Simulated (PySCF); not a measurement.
The vertical singlet excitations below were computed for one of the candidates. Method used: PySCF, TDDFT PBE0/def2-SVPD, vertical, gas phase, core orbitals frozen in the response. Geometries: GFN2-xTB, one conformer each.

```
state  E (eV)       f  main configurations (H = HOMO, L = LUMO)
   S1    4.44  0.0009                                 H→L (92%)
   S2    6.17  0.0017                               H-1→L (91%)
   S3    6.49   0.012                               H-2→L (77%)
   S4    6.60  0.0012     H→L+1 (47%), H→L+2 (23%), H→L+3 (11%)
   S5    6.85  0.0093      H→L+1 (40%), H→L+2 (38%), H-2→L (9%)
   S6    7.02   0.012   H→L+3 (51%), H-1→L+3 (11%), H→L+1 (10%)
```

Triplets computed (Tamm–Dancoff): 3.84, 5.37 eV.

Problem. Which candidate is it? All have the formula C5H6O.
A. `C#CCC(C)=O`
B. `CC1=CCC1=O`
C. `CC1=CC=CO1`

Solution. A. Its S1 lies at 4.44 eV; the nearest of the others has S1 at 3.90 eV. S1 is HOMO→LUMO (92%). Löwdin shares by element: HOMO oxygen 47%, carbon 31% or more (atoms not listed hold the other 22%); LUMO carbon 50% or more, oxygen 32% (atoms not listed hold the other 17%). At the same level the other candidates give, for their lowest levels:
- `CC1=CCC1=O`: 3.90 eV (f 0.000); 5.66 eV (f 0.107); 6.73 eV (f 0.001); 6.91 eV (f 0.012); 7.11 eV (f 0.000); T1 3.42 eV; HOMO -7.27, LUMO -1.41 eV
- `Cc1ccco1`: 6.06 eV (f 0.002); 6.14 eV (f 0.231); 6.67 eV (f 0.009); 6.85 eV (f 0.008); 7.07 eV (f 0.010); T1 3.95 eV; HOMO -6.32, LUMO 0.39 eV

The values belong to the conformer `[CH:1]#[C:2][CH2:3][C:4]([CH3:5])=[O:6]`: C2–C3–C4–C5 -48°.

Cost: 3 timed runs behind this (TDDFT PBE0/def2-SVPD; inputs of 12 atoms) took 17 to 39 s of wall time each, on one thread of Arm Neoverse V1 or Intel Xeon at 2.7 GHz (where recorded). Some hosts were shared with other jobs, which can slow a run.
